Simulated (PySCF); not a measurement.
## Run times of cluster calculations

Single jobs in PySCF with density fitting, those on clusters of several parts including the runs of the parts alone, on shared hosts, each launched as `OMP_NUM_THREADS=1 python cluster_run.py task.json out`; times are rough.

| system (of a reaction: its main species) | parts or species | job | basis functions | threads × CPU | wall time | peak memory (GiB) |
| --- | --- | --- | --- | --- | --- | --- |
| selenium difluoride and bromide | 2 | spin-spin couplings, B3LYP/pcJ-1, pcSseg-1 on Br, pcSseg-1 on Se | 136 | 1 × AMD EPYC 7R43 64-Core | 23 s | 0.85 |
| CH6O4Ti | 1 | core levels, SCAN, 5 core holes | 162 | 1 × AMD EPYC 7R43 64-Core | 28 s | 0.55 |
| sulfuric acid and methanol | 2 | NMR shieldings, PBE0/pcSseg-1, charges and field gradients | 156 | 1 × AMD EPYC 7R43 64-Core | 26 s | 0.87 |
| GeH3F and dinitrogen | 2 | interaction energy with counterpoise and decomposition, wB97M-D3(BJ)/def2-TZVPD | 195 | 1 × AMD EPYC 7R43 64-Core | 37 s | 0.8 |
| AlH3O2 | 1 | core levels, SCAN, 2 core holes | 103 | 1 × AMD EPYC 7R43 64-Core | 4.5 s | 0.32 |

```
system (of a reaction: its main species)  parts or species                                                         job  basis functions              threads × CPU
 chlorotrifluoromethane and formaldehyde                 2  NMR shieldings, PBE0/pcSseg-2, charges and field gradients              287  1 × AMD EPYC 7R43 64-Core
                                  TiH4O3                 1                              core levels, SCAN, 1 core hole              124  1 × AMD EPYC 7R43 64-Core
                                CH9NOSi2                 1  NMR shieldings, PBE0/pcSseg-2, charges and field gradients              320  1 × AMD EPYC 7R43 64-Core
```

Q: Estimate wall time and peak memory of the jobs in the second table.

A: chlorotrifluoromethane and formaldehyde, NMR shieldings: 49 s, 1.2 GiB; TiH4O3, core levels: 3.7 s, 0.5 GiB; CH9NOSi2, NMR shieldings: 76 s, 1.3 GiB.
